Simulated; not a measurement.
The input, for the program:

```yaml
crystal:
  periodic: [false, false, false]
  atoms:
    - {symbol: Al, position_ang: [0.000000, 0.000000, 1.586946]}
    - {symbol: O, position_ang: [0.000000, 0.000000, -0.146400]}
    - {symbol: O, position_ang: [0.000000, 0.000000, -1.440545]}
basis:
  gaussian: {orbitals: STO-3G}
total_charge: 1
magnetization: {spin_polarized: false}
correlation: {method: ccsdt, electrons: all, diis_vectors: 1}
accuracy: high
scf: {lower_state_search: off}
output: {forces: true}
```

```sh
$ dft run in.yaml --threads 1 --pin off --events-out ev --progress --plain --max-ram 2393MiB
```

Log:

```
these checks for a lower state are left out or cut short: starts, cluster_reference, orbital_swaps, neighbouring_geometries, increment
325 factors; integrals over basis functions are off by at most 5.9e-9 eV
mean field evaluation 1: about -10491.5680 eV, gradient 3.9e1 eV
mean field evaluation 2: about -10491.7103 eV, gradient 3.9e1 eV
mean field evaluation 4: about -10492.2168 eV, gradient 7.7e1 eV
mean field evaluation 8: about -10514.2190 eV, gradient 2.9e0 eV
mean field evaluation 16: about -10514.2357 eV, gradient 8.4e-9 eV
mean field -10514.23567742 eV, -386.3910343404 hartree, gradient 8.5e-9 eV, S^2 0.000000; 0 other end points of the search recorded, 0 dependent functions left out; unrestricted orbitals would lower it
reference -10514.23567742 eV, -386.3910343404 hartree; 14, 14 occupied and 5, 5 virtual orbitals, 325 factors
second order -4.83559493 eV of doubles, -0.00000000 eV of singles
cycle   1  -5.00299542 eV  change   -4.4e-1 eV  update   1.2e-1
cycle   2  -5.48237129 eV  change   -4.8e-1 eV  update   5.8e-2
cycle   3  -5.61146982 eV  change   -1.3e-1 eV  update   3.4e-2
cycle   4  -5.74479239 eV  change   -1.3e-1 eV  update   1.9e-2
cycle   5  -5.76211631 eV  change   -1.7e-2 eV  update   1.3e-2
...
cycle 290  -6.00067391 eV  change   -1.1e-5 eV  update   5.1e-5
cycle 291  -6.00068742 eV  change   -1.4e-5 eV  update   5.0e-5
cycle 292  -6.00071051 eV  change   -2.3e-5 eV  update   4.9e-5
cycle 293  -6.00072928 eV  change   -1.9e-5 eV  update   4.8e-5
cycle 294  -6.00074076 eV  change   -1.1e-5 eV  update   4.7e-5
cycle 295  -6.00075000 eV  change   -9.2e-6 eV  update   4.6e-5
cycle 296  -6.00076471 eV  change   -1.5e-5 eV  update   4.5e-5
cycle 297  -6.00078507 eV  change   -2.0e-5 eV  update   4.5e-5
cycle 298  -6.00080183 eV  change   -1.7e-5 eV  update   4.3e-5
cycle 299  -6.00080996 eV  change   -8.1e-6 eV  update   4.2e-5
Error: not converged in 300 cycles: update norm 4.165e-5, energy change -9.798e-6 eV
```

The run gave no result to rely on (not converged).

Ran on 1 thread of Arm Neoverse V1, shared host: 14 s wall, 0.25 GiB peak host memory.
